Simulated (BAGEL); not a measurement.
# SiN2H5 (SMILES N[SiH]N): UHF/6-31G(d) (density fitting with qzvpp-jkfit, spherical functions)

What is the vertical ionisation energy of SiN2H5 at UHF/6-31G* (density fitting with qzvpp-jkfit, spherical functions)? 

The calculation is run with BAGEL 1.2.2.

2 further runs of the same task are left out: 2 set aside as unsound or not needed.

## Step 1: The structure to begin with

SiN2H5: 8 atoms, total charge 0, spin state doublet. As SMILES, `N[SiH]N`. The coordinates come from a PBE0-D4/def2-TZVP relaxation. This is one conformer, not always the lowest.

Bond lengths: N1–Si2 1.713 Å, Si2–N3 1.720 Å, N1–H4 1.008 Å, N1–H5 1.005 Å, Si2–H6 1.504 Å, N3–H7 1.008 Å, N3–H8 1.008 Å. Angles: N1–Si2–N3 106.1°, N1–Si2–H6 117.2°, N3–Si2–H6 103.6°, Si2–N1–H4 122.2°, Si2–N1–H5 121.8°, Si2–N3–H7 120.2°, Si2–N3–H8 119.6°, H4–N1–H5 112.8°, H7–N3–H8 111.5°.

## Step 2: The energy at UHF/6-31G(d) (density fitting with qzvpp-jkfit, spherical functions)

hf.json

```json
{ "bagel": [

{
  "title": "molecule",
  "basis": "6-31gs.json",
  "df_basis": "qzvpp-jkfit",
  "angstrom": true,
  "geometry": [
    { "atom": "N", "xyz": [   -1.027000,    0.622100,   -0.768300 ] },
    { "atom": "Si", "xyz": [    0.527700,    0.579900,   -0.050700 ] },
    { "atom": "N", "xyz": [    0.789500,   -1.052600,    0.425100 ] },
    { "atom": "H", "xyz": [   -1.817900,    0.144500,   -0.364600 ] },
    { "atom": "H", "xyz": [   -1.296600,    1.349400,   -1.406800 ] },
    { "atom": "H", "xyz": [    0.716400,    1.354100,    1.225100 ] },
    { "atom": "H", "xyz": [    0.730800,   -1.794000,   -0.255200 ] },
    { "atom": "H", "xyz": [    1.468900,   -1.260500,    1.139500 ] }
  ]
},
{
  "title": "uhf",
  "charge": 0,
  "nopen": 1
},
{
  "title": "print",
  "file": "orbitals.molden",
  "orbitals": true
}

]}
```

The basis set 6-31G* is read from a file made from the Basis Set Exchange's data (not shown).

Launch:

```bash
$ BAGEL_NUM_THREADS=1 BAGEL hf.json > hf.out
```

The log of the run:

```text
* using 1 threads per process

  ===============================================================
  ===============================================================

  *** Geometry ***

  { "atom" : "N", "xyz" : [     -1.940749,      1.175599,     -1.451877 ] },
  { "atom" : "Si", "xyz" : [      0.997208,      1.095852,     -0.095809 ] },
  { "atom" : "N", "xyz" : [      1.491939,     -1.989126,      0.803323 ] },
  { "atom" : "H", "xyz" : [     -3.435333,      0.273065,     -0.688994 ] },
  { "atom" : "H", "xyz" : [     -2.450219,      2.549996,     -2.658467 ] },
  { "atom" : "H", "xyz" : [      1.353800,      2.558878,      2.315103 ] },
  { "atom" : "H", "xyz" : [      1.381012,     -3.390169,     -0.482258 ] },
  { "atom" : "H", "xyz" : [      2.775819,     -2.382000,      2.153343 ] },

  Number of auxiliary basis functions:      372

  Since a DF basis is specified, we compute 2- and 3-index integrals:
    o Being stored without compression. Storage requirement is 0.009 GB

  Number of basis functions:       56
  Number of electrons      :       33

    * METHOD: MOLECULE                             0.12

  *** Open-shell HF ***

  === Nuclear Repulsion ===
   111.0287109078

      * DIIS with orbital gradients will be used.

  === UHF iteration (6-31gs.json) ===
      0       -400.46343605          0.06231696           0.04
      1       -400.64185617          0.03589635           0.04
      2       -400.69580391          0.02100302           0.04
      3       -400.72208790          0.00125110           0.04
      4       -400.72251607          0.00029082           0.04
      5       -400.72255883          0.00012821           0.04
      6       -400.72256973          0.00005344           0.04
      7       -400.72257203          0.00001610           0.04
      8       -400.72257251          0.00000625           0.04
      9       -400.72257265          0.00000257           0.04
     10       -400.72257267          0.00000119           0.04
     11       -400.72257268          0.00000053           0.04
     12       -400.72257268          0.00000017           0.04
     13       -400.72257268          0.00000006           0.04
     14       -400.72257268          0.00000003           0.04
     15       -400.72257268          0.00000001           0.04
     16       -400.72257268          0.00000001           0.04
    * SCF iteration converged.

    * S^2 (UHF) is 0.7540

    * Permanent dipole moment:
           (    0.087772,     0.238763,     0.187137) a.u.

    * METHOD: UHF                                  0.72

    * METHOD: PRINT                                0.01

  ===============================================================
```

Run time: 0.97 s. Hardware: 1 thread of Arm Neoverse V1, shared host.

## Step 3: The singlet cation

calc.json

```json
{ "bagel" : [

{
  "title" : "molecule",
  "basis" : "6-31gs.json",
  "df_basis" : "qzvpp-jkfit",
  "angstrom" : "true",
  "geometry" : [
    { "atom" : "N", "xyz" : [      -1.027000,       0.622100,      -0.768300 ] },
    { "atom" : "Si", "xyz" : [       0.527700,       0.579900,      -0.050700 ] },
    { "atom" : "N", "xyz" : [       0.789500,      -1.052600,       0.425100 ] },
    { "atom" : "H", "xyz" : [      -1.817900,       0.144500,      -0.364600 ] },
    { "atom" : "H", "xyz" : [      -1.296600,       1.349400,      -1.406800 ] },
    { "atom" : "H", "xyz" : [       0.716400,       1.354100,       1.225100 ] },
    { "atom" : "H", "xyz" : [       0.730800,      -1.794000,      -0.255200 ] },
    { "atom" : "H", "xyz" : [       1.468900,      -1.260500,       1.139500 ] }
  ]
},

{ "title" : "hf", "charge" : 1 },

{ "title" : "print", "file" : "orbitals.molden", "orbitals" : "true" }

]}
```

The basis set 6-31G* is read from a file made from the Basis Set Exchange's data (not shown).

Launch:

```bash
$ BAGEL_NUM_THREADS=1 BAGEL calc.json > calc.out
```

The log of the run:

```text
* using 1 threads per process

  ===============================================================
  ===============================================================

  *** Geometry ***

  { "atom" : "N", "xyz" : [     -1.940749,      1.175599,     -1.451877 ] },
  { "atom" : "Si", "xyz" : [      0.997208,      1.095852,     -0.095809 ] },
  { "atom" : "N", "xyz" : [      1.491939,     -1.989126,      0.803323 ] },
  { "atom" : "H", "xyz" : [     -3.435333,      0.273065,     -0.688994 ] },
  { "atom" : "H", "xyz" : [     -2.450219,      2.549996,     -2.658467 ] },
  { "atom" : "H", "xyz" : [      1.353800,      2.558878,      2.315103 ] },
  { "atom" : "H", "xyz" : [      1.381012,     -3.390169,     -0.482258 ] },
  { "atom" : "H", "xyz" : [      2.775819,     -2.382000,      2.153343 ] },

  Number of auxiliary basis functions:      372

  Since a DF basis is specified, we compute 2- and 3-index integrals:
    o Being stored without compression. Storage requirement is 0.009 GB

  Number of basis functions:       56
  Number of electrons      :       33

    * METHOD: MOLECULE                             0.12

  *** RHF ***

  === Nuclear Repulsion ===
   111.0287109078

      * DIIS with orbital gradients will be used.

  === RHF iteration (6-31gs.json) ===
      0       -400.21947556          0.03073118           0.02
      1       -400.37633633          0.01990841           0.02
      2       -400.46375357          0.00204244           0.02
      3       -400.46512343          0.00076315           0.02
      4       -400.46526670          0.00016587           0.02
      5       -400.46528287          0.00005423           0.02
      6       -400.46528516          0.00001830           0.02
      7       -400.46528548          0.00000534           0.02
      8       -400.46528550          0.00000127           0.02
      9       -400.46528551          0.00000053           0.02
     10       -400.46528551          0.00000027           0.02
     11       -400.46528551          0.00000010           0.02
     12       -400.46528551          0.00000004           0.02
     13       -400.46528551          0.00000002           0.02
     14       -400.46528551          0.00000001           0.02
    * SCF iteration converged.

    * Permanent dipole moment:
           (   -0.714249,    -0.422661,     0.261986) a.u.

    * METHOD: HF                                   0.35

    * METHOD: PRINT                                0.01

  ===============================================================
```

Wall time 0.6 s (1 thread of Arm Neoverse V1, shared host).

## Step 4: Results

Level: UHF/6-31G* (density fitting with qzvpp-jkfit, spherical functions).

| quantity | value |
| --- | --- |
| doublet SiN2H5: total energy | -400.72257 Eh |
| doublet SiN2H5: dipole moment | 0.80 D |
| doublet SiN2H5: ⟨S²⟩ | 0.754 |
| singlet cation: total energy | -400.46529 Eh |
| singlet cation: HOMO energy | -16.72 eV |
| singlet cation: LUMO energy | -6.12 eV |
| singlet cation: HOMO–LUMO gap | 10.60 eV |
| vertical ionisation energy (to the singlet cation) | 7.001 eV |

Removing an electron at fixed nuclei costs 7.00 eV (676 kJ/mol). Only the singlet of the ionised species was computed; a triplet could lie lower.
